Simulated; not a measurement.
Born–Oppenheimer molecular dynamics of H2LiO (4 atoms, charge 1, multiplicity 1). It starts from a relaxed structure.

Theory: UKS CAM-B3LYP/cc-pVDZ.

```json
{"ensemble": "NVE (velocity Verlet)", "time step": "0.5 fs", "steps asked": "150", "starting velocities drawn for": "1500 K", "seed": "251175"}
```

First frame:

```xyz
4
Properties=species:S:1:pos:R:3
Li -1.219 0.982 -0.577
O 0.119 -0.096 0.056
H 0.823 0.144 0.682
H 0.277 -1.030 -0.161
```

Q: What does the run give?

A: The run went to its last step.

| Quantity | Value |
| --- | --- |
| steps done | 150 |
| time covered | 75 fs |
| mean temperature over the second half | 696 K |
| spread of the potential energy over the second half | 27.7 meV per atom |
| mean potential energy of the second half above the start | 53.3 meV per atom |

The conserved energy stayed within 3 meV per atom of its start (net change 2.1 meV per atom), so the integration is sound. The temperature averaged 0.46 of the 1500 K drawn at the start: a run that starts near a minimum puts about half its kinetic energy into the potential. A run of 0.075 ps of so small a system gives no equilibrium averages. Limits of this set-up: the dipole of an ion depends on the origin.

Q: What happens to the structure?

A: The same pairs are bonded in the first frame and the last. Pairs count as bonded within 1.25 times the sum of covalent radii (0.12 Å more for H–H). The details hang on the random start.

Q: How do temperature and energy run in time?

A: 
```tsv
time (fs)	T (K)	potential energy less start (eV)	conserved less start (meV/atom)
0.0	1500	0.000	0.00
6.0	955	0.143	0.39
12.0	77	0.376	2.11
18.0	1326	0.045	0.04
24.0	1051	0.118	0.41
30.0	304	0.318	2.09
36.0	1243	0.067	0.12
42.0	790	0.185	0.47
48.0	179	0.350	2.10
54.0	1380	0.032	0.18
60.0	1026	0.125	0.53
66.0	170	0.352	2.10
72.0	1200	0.078	0.21
```

The run took 2.4 min on 1 thread of Intel(R) Xeon(R) Platinum 8375C CPU @ 2.90GHz (Ice Lake) (shared host), peak memory 0.12 GiB.
